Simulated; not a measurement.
Reactions of C4H4O (`C=C1CC1=O`).

Program: an electronic-structure code. Geometries: PBE0-D4/def2-TZVP. ΔE: electronic, gas phase. CBS: MP2 limit from def2 TZ/QZ plus the TZ coupled-cluster correction, frozen cores. This one scheme is used for every species, atoms too. DFT in def2-TZVPP. B3LYP here is the variant with VWN-RPA as its local correlation; programs differ in this. No spin–orbit coupling; open shells (•) take unrestricted orbitals. Spin–orbit coupling would lower the free atoms: a little for C, O. Each species was taken in one conformer, which may not be the lowest.

```json
{"reaction": "`C=C1CC1=O` → `C#COC=C`", "CCSD/CBS(def2) (kcal/mol)": "10.5", "B3LYP-D4 (kcal/mol)": "13.4", "CCSD(T)/CBS(def2) (kcal/mol)": "11.1"}
{"reaction": "`C=C1CC1=O` → `C=C1C=C1O`", "CCSD/CBS(def2) (kcal/mol)": "11.2", "B3LYP-D4 (kcal/mol)": "12.8", "CCSD(T)/CBS(def2) (kcal/mol)": "11.7"}
{"reaction": "`C=C1CC1=O` → furan", "CCSD/CBS(def2) (kcal/mol)": "-47.5", "B3LYP-D4 (kcal/mol)": "-44.2", "CCSD(T)/CBS(def2) (kcal/mol)": "-47.8"}
{"reaction": "`C=C1CC1=O` → `CC#CC=O`", "CCSD/CBS(def2) (kcal/mol)": "-18.2", "B3LYP-D4 (kcal/mol)": "-16.2", "CCSD(T)/CBS(def2) (kcal/mol)": "-17.7"}
{"reaction": "`C=C1CC1=O` → `C#CC(=C)O`", "CCSD/CBS(def2) (kcal/mol)": "-10.3", "B3LYP-D4 (kcal/mol)": "-6.3", "CCSD(T)/CBS(def2) (kcal/mol)": "-10.0"}
{"reaction": "`C=C1CC1=O` → 4 C• + 4 H• + O•", "CCSD/CBS(def2) (kcal/mol)": "923.5", "B3LYP-D4 (kcal/mol)": "950.1", "CCSD(T)/CBS(def2) (kcal/mol)": "943.6"}
```

Largest T1 diagnostic: 0.015, for `C=C1CC1=O`.

Wall-clock times of runs on species here (9 atoms): PBE0-D4/def2-TZVPP single point (6 runs), 1.1 to 6 s each; B3LYP-D4/def2-TZVPP single point (6 runs), 1.8 to 8 s each; CCSD(T)/def2-TZVPP single point (6 runs), 31 s to 2.3 min each; PBE0-D4/def2-TZVP vibrational analysis (5 runs), 60 s to 4.6 min each. They ran on 2 to 4 threads of various Arm Neoverse and Intel Xeon processors (where recorded). Some hosts were shared with other jobs. The program was a development build.
